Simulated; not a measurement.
Ideal-gas functions of C2H4OS (`CSC=O`) at 400 K and 1 bar, from a frequency run at PBE0-D4/def2-TZVP.

Molar mass 76.12 g/mol, point group Cs (symmetry number 1), electronic degeneracy 1, moments of inertia 45.366, 98.682, 140.859 u Å². Harmonic wavenumbers (cm⁻¹, unscaled): 68, 215, 271, 533, 727, 787, 946, 972, 986, 1342, 1372, 1452, 1462, 1777, 2965, 3077, 3174, 3179.

Use S(trans) = R[1.5 ln M + 2.5 ln T − 1.1517]; rotational temperatures θ = 24.2544 K / I; S(rot) = R[ln(√π/σ · √(T³/θAθBθC)) + 1.5]; for each mode x = 1.438777 ν̃/T, S = R[x/(eˣ − 1) − ln(1 − e⁻ˣ)] and H = RT x/(eˣ − 1); 1 cm⁻¹ = 0.0119627 kJ/mol; R = 8.31446 J/(mol·K).

Problem. By hand: the entropy, in J/(mol·K).

Solution. Translation 169.0. Rotation: θ = 0.5346, 0.2458, 0.1722 K, giving 107.7. Vibration, mode by mode: 20.04, 10.66, 8.85, 4.07, 2.35, 1.98, 1.26, 1.16, 1.12, 0.39, 0.36, 0.28, 0.27, 0.10, 0.00, 0.00, 0.00, 0.00, in all 52.9. Electronic 0.0. Sum 329.6 J/(mol·K).

Problem. By hand: H − E and G − E in kJ/mol, counted from the electronic energy.

Solution. Zero-point energy ½ × 25305 × 0.0119627 = 151.4; thermal vibration 11.1; translation, rotation and pV give 4 RT = 13.3. H − E = 175.8 kJ/mol, and G − E = 175.8 − 400 × 329.6/1000 = 44.0 kJ/mol.

Vibration gives 16 % of the entropy, 20.0 J/(mol·K) of it from the mode under 150 cm⁻¹: soft modes count most, and the harmonic formula is weakest for them. The sum counts one conformer and one mirror image; others add a mixing term.

Wall-clock times of runs on this molecule (8 atoms): PBE0-D4/def2-TZVP relaxation, 33 s; PBE0-D4/def2-TZVP vibrational analysis, 93 s. They ran on 2 threads of Arm Neoverse V1. The hosts were shared with other jobs. The program was a development build.
